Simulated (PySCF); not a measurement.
One formula, C4H12N2, several structures.

PySCF, B3LYP/def2-SVPD, density fitting, gas phase; each molecule at its own PBE0-D3(BJ)/def2-SVP geometry, one conformer. Singlet excitations by full TDDFT with frozen cores, triplets by Tamm–Dancoff TDDFT and ionisation energies by ΔSCF, from the lowest of the holes tried. 

Torsions of the conformers computed, which needn't be the lowest (atom-mapped SMILES):
- `[CH3:1][C@H:2]([NH2:3])[CH2:4][CH2:5][NH2:6]`: C1–C2–C4–C5 -64°, C2–C4–C5–N6 180°, H–N3–C2–C1 -62°, H–N3–C2–C1 54°, H–N6–C5–C4 180°, H–N6–C5–C4 63°
- `[CH3:1][CH2:2][C@H:3]([NH2:4])[CH2:5][NH2:6]`: C1–C2–C3–N4 -55°, C2–C3–C5–N6 72°, H–N4–C3–C2 -46°, H–N4–C3–C2 70°, H–N6–C5–C3 77°, H–N6–C5–C3 -167°
- `[CH3:1][NH:2][CH2:3][CH2:4][NH:5][CH3:6]`: C1–N2–C3–C4 179°, N2–C3–C4–N5 66°, C3–C4–N5–C6 -74°
- `[CH3:1][NH:2][CH2:3][CH2:4][CH2:5][NH2:6]`: C1–N2–C3–C4 71°, N2–C3–C4–C5 67°, C3–C4–C5–N6 -64°, H–N6–C5–C4 177°, H–N6–C5–C4 -65°
- `[CH3:1][CH2:2][NH:3][CH2:4][CH2:5][NH2:6]`: C1–C2–N3–C4 179°, C2–N3–C4–C5 81°, N3–C4–C5–N6 55°, H–N6–C5–C4 67°, H–N6–C5–C4 -46°
- `[CH3:1][NH:2][C@@H:3]([CH3:4])[CH2:5][NH2:6]`: C1–N2–C3–C4 73°, N2–C3–C5–N6 60°, H–N6–C5–C3 -50°, H–N6–C5–C3 -167°

Reference: `C[C@H](N)CCN`, with HOMO energy -6.67 eV, LUMO energy 0.42 eV, lowest singlet excitation 6.08 eV, lowest triplet excitation 5.82 eV, mean polarisability 70.7 au, dipole moment 1.33 D and vertical ionisation energy 9.28 eV.

Changes against it:

```json
{"molecule": "CNCCCN", "Δ electronic energy (kcal/mol)": "+7.9", "Δ HOMO energy (eV)": "+1.05", "Δ LUMO energy (eV)": "-0.16", "Δ lowest singlet excitation (eV)": "-1.01", "Δ lowest triplet excitation (eV)": "-0.82", "Δ mean polarisability (au)": "-0.7", "Δ dipole moment (D)": "+1.24", "Δ vertical ionisation energy (eV)": "-1.43"}
{"molecule": "CCNCCN", "Δ electronic energy (kcal/mol)": "+4.7", "Δ HOMO energy (eV)": "+0.35", "Δ LUMO energy (eV)": "-0.08", "Δ lowest singlet excitation (eV)": "-0.38", "Δ lowest triplet excitation (eV)": "-0.29", "Δ mean polarisability (au)": "+0.3", "Δ dipole moment (D)": "+0.97", "Δ vertical ionisation energy (eV)": "-0.81"}
{"molecule": "CN[C@@H](C)CN", "Δ electronic energy (kcal/mol)": "+4.8", "Δ HOMO energy (eV)": "+0.53", "Δ LUMO energy (eV)": "-0.01", "Δ lowest singlet excitation (eV)": "-0.46", "Δ lowest triplet excitation (eV)": "-0.34", "Δ mean polarisability (au)": "-0.2", "Δ dipole moment (D)": "+0.42", "Δ vertical ionisation energy (eV)": "-1.01"}
```

Rows whose labels were lost:

| row | Δ electronic energy (kcal/mol) | Δ HOMO energy (eV) | Δ LUMO energy (eV) | Δ lowest singlet excitation (eV) | Δ lowest triplet excitation (eV) | Δ mean polarisability (au) | Δ dipole moment (D) | Δ vertical ionisation energy (eV) |
| --- | --- | --- | --- | --- | --- | --- | --- | --- |
| P | -0.5 | +0.25 | -0.06 | -0.25 | -0.18 | -0.9 | -0.96 | -0.69 |
| Q | +14.3 | +0.95 | +0.01 | -0.81 | -0.67 | +0.6 | +0.02 | -1.45 |

Problem. Which row belongs to which of `CC[C@H](N)CN` and `CNCCNC`?

Solution. P = `CC[C@H](N)CN` and Q = `CNCCNC`. P and Q are told apart most clearly by the electronic energy (-0.5 against +14.3 kcal/mol).

Problem. Which row has the smallest HOMO–LUMO gap and which the largest, and does the HOMO or the LUMO shift more there?

Solution. Smallest, counted from the reference: `CNCCCN`, -1.21 eV (HOMO +1.05, LUMO -0.16), the larger shift being that of the HOMO. Largest: P, -0.31 eV (HOMO +0.25, LUMO -0.06), the larger shift being that of the HOMO. The gap of the reference itself lies above all of them.

Run times: 6 timed runs behind this (TDDFT B3LYP/def2-SVPD; inputs of 18 atoms) needed 51 s to 2.5 min of wall time each (median 80 s), on one thread (processor not recorded).
